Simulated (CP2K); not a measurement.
# AM1 run of C2H3Al (SMILES [CH]1=[CH][AlH]1)

What is the vertical ionisation energy of C2H3Al at AM1? 

The results are computed with CP2K 2026.2.

4 further runs of the same task are left out: 2 that didn't finish, 2 set aside as unsound or not needed.

### Step 1. Starting point

C2H3Al: 6 atoms, total charge 0, spin state singlet. As SMILES, `[CH]1=[CH][AlH]1`. The shape comes from GFN2-xTB, which is rough for such elements, and wasn't checked as a minimum.

Bond lengths: C1–C2 1.401 Å, C1–Al3 1.915 Å, C2–Al3 1.918 Å, C1–H4 1.092 Å, C2–H5 1.091 Å, Al3–H6 1.559 Å. Angles: C1–C2–Al3 68.5°, C2–C1–Al3 68.7°, C1–Al3–C2 42.9°, C1–C2–H5 124.1°, Al3–C2–H5 167.4°, C2–C1–H4 124.4°, Al3–C1–H4 167.0°, C1–Al3–H6 158.6°, C2–Al3–H6 158.5°.

### Step 2. A single-point energy at AM1

molecule.inp reads:

```
&GLOBAL
 PROJECT molecule
 RUN_TYPE ENERGY
 PRINT_LEVEL MEDIUM
&END GLOBAL

&FORCE_EVAL
 METHOD QUICKSTEP
 &DFT
  &QS
   METHOD AM1
   EPS_DEFAULT 1.0E-10
   &SE
    &COULOMB
     CUTOFF [angstrom] 50
     RC_RANGE [angstrom] 0
    &END COULOMB
    &EXCHANGE
     CUTOFF [angstrom] 50
     RC_RANGE [angstrom] 0
    &END EXCHANGE
   &END SE
  &END QS
  # cluster boundary conditions
  &POISSON
   PERIODIC NONE
   POISSON_SOLVER ANALYTIC
  &END POISSON
  # SCF settings
  &SCF
   SCF_GUESS ATOMIC
   EPS_SCF 1.0E-06
   MAX_SCF 80
   &DIAGONALIZATION
    ALGORITHM STANDARD
   &END DIAGONALIZATION
   &MIXING
    METHOD DIRECT_P_MIXING
    ALPHA 0.4
   &END MIXING
  &END SCF
  # extra output
  &PRINT
   &MOMENTS
    PERIODIC F
    REFERENCE COM
    MAX_MOMENT 1
   &END MOMENTS
   &MO ON
    ENERGIES T
    OCCUPATION_NUMBERS T
    NDIGITS 6
    &EACH
     QS_SCF 0
    &END EACH
    ADD_LAST NUMERIC
   &END MO
   &HIRSHFELD OFF
   &END HIRSHFELD
  &END PRINT
 &END DFT
 # structure
 &SUBSYS
  &CELL
   ABC 12.2 12 14.4
   PERIODIC NONE
  &END CELL
  &COORD
   C     -0.663740    -0.508690    -0.307960
   C      0.491990     0.161440    -0.729370
   Al     0.194860     0.385930     1.151810
   H     -1.316290    -1.085430    -0.966510
   H      0.852390     0.170710    -1.759560
   H      0.440790     0.876050     2.611600
  &END COORD
  &TOPOLOGY
   &CENTER_COORDINATES
   &END CENTER_COORDINATES
  &END TOPOLOGY
 &END SUBSYS
&END FORCE_EVAL
```

The run is started by

```sh
$ OMP_NUM_THREADS=1 cp2k.psmp -i molecule.inp > molecule.out 2>&1
```

Output:

```text
CP2K| version string:                                       CP2K version 2026.2
 CP2K| Input file name                                              molecule.inp

 GLOBAL| Basis set file name                                           BASIS_SET
 GLOBAL| Potential file name                                           POTENTIAL
 GLOBAL| Coordinate file name                                      __STD_INPUT__
 GLOBAL| Method name                                                        CP2K
 GLOBAL| Project name                                                   molecule
 GLOBAL| Run type                                                         ENERGY
 GLOBAL| FFT library                                                       FFTW3
 GLOBAL| Diagonalization library                                       ScaLAPACK
 GLOBAL| Global print level                                               MEDIUM
 GLOBAL| Total number of message passing processes                             1
 GLOBAL| Number of threads for this process                                    1
 GLOBAL| CPU model name           Intel(R) Xeon(R) Platinum 8259CL CPU @ 2.50GHz

 CELL| Volume [angstrom^3]:                                          2108.160000
 CELL| Vector a [angstrom]:      12.200     0.000     0.000   |a| =    12.200000
 CELL| Vector b [angstrom]:       0.000    12.000     0.000   |b| =    12.000000
 CELL| Vector c [angstrom]:       0.000     0.000    14.400   |c| =    14.400000
 CELL| Angle (b,c), alpha [degree]:                                    90.000000
 CELL| Angle (a,c), beta  [degree]:                                    90.000000
 CELL| Angle (a,b), gamma [degree]:                                    90.000000
 CELL| Numerically orthorhombic:                                             YES
 CELL| Periodicity                                                          NONE

 GENERATE|  Preliminary Number of Bonds generated:                             0
 GENERATE|  Achieved consistency in connectivity generation.

                                   2008 - 2015

 SEMIEMPIRICAL|                             Coulomb Integral cutoff/taper values
 SEMIEMPIRICAL| Cutoff [a.u.]                                             94.486
 SEMIEMPIRICAL| Taper  [a.u.]                                             94.486
 SEMIEMPIRICAL| Range  [a.u.]                                              0.000

 SEMIEMPIRICAL|                            Exchange Integral cutoff/taper values
 SEMIEMPIRICAL| Cutoff [a.u.]                                             94.486
 SEMIEMPIRICAL| Taper  [a.u.]                                             94.486
 SEMIEMPIRICAL| Range  [a.u.]                                              0.000

 ATOMIC KIND INFORMATION

  1. Atomic kind: C                                     Number of atoms:       2

     Orbital Basis Set                                             Carbon_STO-6G

       Number of orbital shell sets:                                           2
       Number of orbital shells:                                               2
       Number of primitive Cartesian functions:                               12
       Number of Cartesian basis functions:                                    4
       Number of spherical basis functions:                                    4
       Norm type:                                                              2

     AE Potential information for                                         Carbon
       Gaussian exponent of the core charge distribution:               3.373250
       Electronic configuration (s p d ...):                       2   2   0   0

  2. Atomic kind: Al                                    Number of atoms:       1

     Orbital Basis Set                                          Aluminium_STO-6G

       Number of orbital shell sets:                                           2
       Number of orbital shells:                                               2
       Number of primitive Cartesian functions:                               12
       Number of Cartesian basis functions:                                    4
       Number of spherical basis functions:                                    4
       Norm type:                                                              2

     AE Potential information for                                      Aluminium
       Gaussian exponent of the core charge distribution:               1.436369
       Electronic configuration (s p d ...):                       2   1   0   0

  3. Atomic kind: H                                     Number of atoms:       3

     Orbital Basis Set                                           Hydrogen_STO-6G

       Number of orbital shell sets:                                           1
       Number of orbital shells:                                               1
       Number of primitive Cartesian functions:                                6
       Number of Cartesian basis functions:                                    1
       Number of spherical basis functions:                                    1
       Norm type:                                                              2

     AE Potential information for                                       Hydrogen
       Gaussian exponent of the core charge distribution:              12.500000
       Electronic configuration (s p d ...):                       1   0   0   0

 MOLECULE KIND INFORMATION

 All atoms are their own molecule, skipping detailed information

 TOTAL NUMBERS AND MAXIMUM NUMBERS

  Total number of            - Atomic kinds:                                   3
                             - Atoms:                                          6
                             - Shell sets:                                     9
                             - Shells:                                         9
                             - Primitive Cartesian functions:                 54
                             - Cartesian basis functions:                     15
                             - Spherical basis functions:                     15

  Maximum angular momentum of the orbital basis functions:                     1

 MODULE QUICKSTEP: ATOMIC COORDINATES IN ANGSTROM

   Atom Kind Element         X             Y             Z       Z(eff)     Mass
      1    1 C     6      5.668210      5.596000      6.466020   4.0000  12.0107
      2    1 C     6      6.823940      6.266130      6.044610   4.0000  12.0107
      3    2 Al   13      6.526810      6.490620      7.925790   3.0000  26.9815
      4    3 H     1      5.015660      5.019260      5.807470   1.0000   1.0079
      5    3 H     1      7.184340      6.275400      5.014420   1.0000   1.0079
      6    3 H     1      6.772740      6.980740      9.385580   1.0000   1.0079

 SCF PARAMETERS         Density guess:                                    ATOMIC
                        --------------------------------------------------------
                        max_scf:                                              80
                        max_scf_history:                                       0
                        max_diis:                                              4
                        --------------------------------------------------------
                        eps_scf:                                        1.00E-06
                        eps_scf_history:                                0.00E+00
                        eps_diis:                                       1.00E-01
                        eps_eigval:                                     1.00E-05
                        --------------------------------------------------------
                        level_shift [a.u.]:                             0.000000
                        --------------------------------------------------------
                        Mixing method:                           DIRECT_P_MIXING
                        --------------------------------------------------------
                        No outer SCF

 PW_GRID| Information for grid number                                          1
 PW_GRID| Cutoff [a.u.]                                                      1.0
 PW_GRID| spherical cutoff:                                                   NO
 PW_GRID|   Bounds   1             -6       5                Points:          12
 PW_GRID|   Bounds   2             -6       5                Points:          12
 PW_GRID|   Bounds   3             -7       7                Points:          15
 PW_GRID| Volume element (a.u.^3)   6.586         Volume (a.u.^3)     14226.5690
 PW_GRID| Grid span                                                    FULLSPACE

 POISSON| Solver                                                        ANALYTIC
 POISSON| Periodicity                                                       NONE

 Extrapolation method: initial_guess

 Number of electrons:                                                         14
 Number of occupied orbitals:                                                  7
 Number of molecular orbitals:                                                 7

 Number of orbital functions:                                                 15
 Number of independent orbital functions:                                     15

 SCF WAVEFUNCTION OPTIMIZATION

  Step     Update method      Time    Convergence         Total energy    Change
  ------------------------------------------------------------------------------
     1 P_Mix/Diag. 0.40E+00    0.0     0.76819152        -8.8497439162 -8.85E+00
     2 P_Mix/Diag. 0.40E+00    0.0     0.44986773       -10.0644359978 -1.21E+00
     3 P_Mix/Diag. 0.40E+00    0.0     0.26466977       -10.9802439954 -9.16E-01
     4 P_Mix/Diag. 0.40E+00    0.0     0.15552200       -11.5983814735 -6.18E-01
     5 P_Mix/Diag. 0.40E+00    0.0     0.09155788       -11.9944986578 -3.96E-01
     6 DIIS/Diag.  0.37E-02    0.0     0.06499428       -12.2415010353 -2.47E-01
     7 DIIS/Diag.  0.89E-03    0.0     0.00605833       -12.6264034873 -3.85E-01
     8 DIIS/Diag.  0.72E-03    0.0     0.08246853       -12.6264063837 -2.90E-06
     9 DIIS/Diag.  0.19E-01    0.0     0.08115625       -12.6235784518  2.83E-03
    10 DIIS/Diag.  0.77E-03    0.0     0.00415574       -12.6264057878 -2.83E-03
    11 DIIS/Diag.  0.33E-04    0.0     0.00010551       -12.6264135803 -7.79E-06
    12 DIIS/Diag.  0.12E-04    0.0     0.00005896       -12.6264135954 -1.52E-08
    13 DIIS/Diag.  0.28E-05    0.0     0.00001277       -12.6264135983 -2.88E-09
    14 DIIS/Diag.  0.68E-06    0.0     0.00000322       -12.6264135985 -1.53E-10
    15 DIIS/Diag.  0.28E-06    0.0     0.00000183       -12.6264135985 -1.48E-11
    16 DIIS/Diag.  0.10E-06    0.0     0.00000026       -12.6264135985 -2.47E-12

  *** SCF run converged in    16 steps ***

  Core-core repulsion energy [eV]:                            498.91907902595153
  Core Hamiltonian energy [eV]:                              -520.74465679226012
  Two-electron integral energy [eV]:                         -643.51321878693375
  Electronic energy [eV]:                                    -842.50126618572699

  Total energy [eV]:                                         -343.58218715977546

  Atomic reference energy [eV]:                               347.28774788577709
  Heat of formation [kcal/mol]:                                85.45226713633325

 MO| EIGENVALUES AND OCCUPATION NUMBERS
 MO|
 MO|  Index      Eigenvalue [a.u.]        Eigenvalue [eV]             Occupation
 MO|      1              -1.183454             -32.203428               2.000000
 MO|      2              -0.725744             -19.748492               2.000000
 MO|      3              -0.576518             -15.687842               2.000000
 MO|      4              -0.483011             -13.143394               2.000000
 MO|      5              -0.415485             -11.305931               2.000000
 MO|      6              -0.376971             -10.257889               2.000000
 MO|      7              -0.345992              -9.414910               2.000000
 MO| Sum:                                                              14.000000
 MO| E(Fermi):           -0.345992 a.u.         -9.414910 eV

 POPULATION ANALYSIS

  # Atom   Element   Kind        Atomic population                    Net charge
       1      C         1                 4.280418                     -0.280418
       2      C         1                 4.279139                     -0.279139
       3      Al        2                 2.732855                      0.267145
       4      H         3                 0.876464                      0.123536
       5      H         3                 0.876506                      0.123494
       6      H         3                 0.954618                      0.045382
 # Total charge                          14.000000                     -0.000000

 SE_DIPOLE| Dipole type                                             non-periodic
 SE_DIPOLE| Moment [a.u.]          -0.01173030      -0.02596488      -0.07647565
 SE_DIPOLE| Moment [Debye]         -0.02981546      -0.06599614      -0.19438170
 SE_DIPOLE| Derivative [a.u.]       0.00000000       0.00000000       0.00000000

 ENERGY| Total FORCE_EVAL ( QS ) energy [hartree]            -12.626413598476102

 MEMORY| Estimated peak process memory [MiB]                                 186

 -------------------------------------------------------------------------------
 ----                             MULTIGRID INFO                            ----
 -------------------------------------------------------------------------------
 total grid count     :           930              cutoff [a.u.]            1.00

 -------------------------------------------------------------------------------
 -                                                                             -
 -                                T I M I N G                                  -
 -                                                                             -
 -------------------------------------------------------------------------------
 SUBROUTINE                       CALLS  ASD         SELF TIME        TOTAL TIME
                                MAXIMUM       AVERAGE  MAXIMUM  AVERAGE  MAXIMUM
 CP2K                                 1  1.0    0.006    0.006    0.043    0.043
 qs_energies                          1  2.0    0.000    0.000    0.030    0.030
 scf_env_do_scf                       1  3.0    0.000    0.000    0.029    0.029
 scf_env_do_scf_inner_loop           16  4.0    0.001    0.001    0.029    0.029
 qs_scf_new_mos                      16  5.0    0.000    0.000    0.021    0.021
 calculate_dm_sparse                 16  6.0    0.000    0.000    0.011    0.011
 cp_dbcsr_plus_fm_fm_t               16  7.0    0.000    0.000    0.011    0.011
 dbcsr_multiply_generic              16  8.0    0.001    0.001    0.009    0.009
 qs_ks_update_qs_env                 16  5.0    0.000    0.000    0.006    0.006
 rebuild_ks_matrix                   16  6.0    0.000    0.000    0.005    0.005
 build_se_fock_matrix                16  7.0    0.000    0.000    0.005    0.005
 qs_init_subsys                       1  2.0    0.001    0.001    0.005    0.005
 build_fock_matrix_coulomb           16  8.0    0.001    0.001    0.004    0.004
 make_m2s                            32  9.0    0.000    0.000    0.004    0.004
 eigensolver_simple                  16  6.0    0.000    0.000    0.004    0.004
 -------------------------------------------------------------------------------

 -------------------------------------------------------------------------------
```

Wall time 1.1 s (1 thread of Intel Xeon Platinum 8259CL at 2.50GHz (Skylake/Cascade Lake), shared host); peak memory 0.19 GiB.

(Continued in part 2 of 2.)
